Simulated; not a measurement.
Breaking the C1–H3 bond in C2H6 (SMILES CC) (multiplicity 1 held, fragments rigid). Energies count from the point at 1.092 Å.
Geometry at that point (charge 0, multiplicity 1):
```xyz
8

C     -0.7587     0.0812    -0.0131
C      0.7587    -0.0812     0.0131
H     -1.2187    -0.6010    -0.7308
H     -1.0444     1.0969    -0.2942
H     -1.1970    -0.1254     0.9654
H      1.0444    -1.0969     0.2942
H      1.2187     0.6010     0.7308
H      1.1970     0.1254    -0.9654
```

Signs of static correlation in cc-pVTZ, with CASSCF(2,2), from runs.

```csv
R (Å),T1 of restricted CCSD,⟨S²⟩ of UHF,largest double amplitude of restricted CCSD,weight of the CASSCF reference in MRCISD,CASSCF natural occupations
0.873,0.008,0.000,0.026,0.902,1.99 0.01
0.983,0.007,0.000,0.032,0.902,1.99 0.01
1.092,0.008,0.000,0.032,0.902,1.98 0.02
1.201,0.008,0.000,0.027,0.901,1.97 0.03
1.310,0.008,0.000,0.027,0.901,1.96 0.04
1.474,0.010,0.000,0.029,0.901,1.94 0.06
1.638,0.013,0.000,0.068,0.901,1.91 0.09
1.911,0.020,0.529,0.173,0.901,1.83 0.17
2.184,___,0.791,0.275,0.901,1.72 0.28
2.511,0.046,0.923,___,0.902,1.55 0.45
2.948,0.069,0.984,0.580,0.902,1.33 0.67
3.494,0.091,1.004,0.767,0.903,1.16 0.84
```

### Question
Complete the blanks.

### Answer

- 2.184, T1 of restricted CCSD: 0.030
- 2.511, largest double amplitude of restricted CCSD: 0.403

Doubts at one or more of the structures used: a restricted determinant that unrestricted orbitals would lower (R-CCSD(T)/cc-pVTZ); other coupled-cluster roots lie near (R-CCSD(T)/cc-pVTZ); T1 above 0.05 (R-CCSD(T)/cc-pVTZ, U-CCSD(T)/cc-pVTZ); a spin-contaminated determinant (U-CCSD(T)/cc-pVTZ).
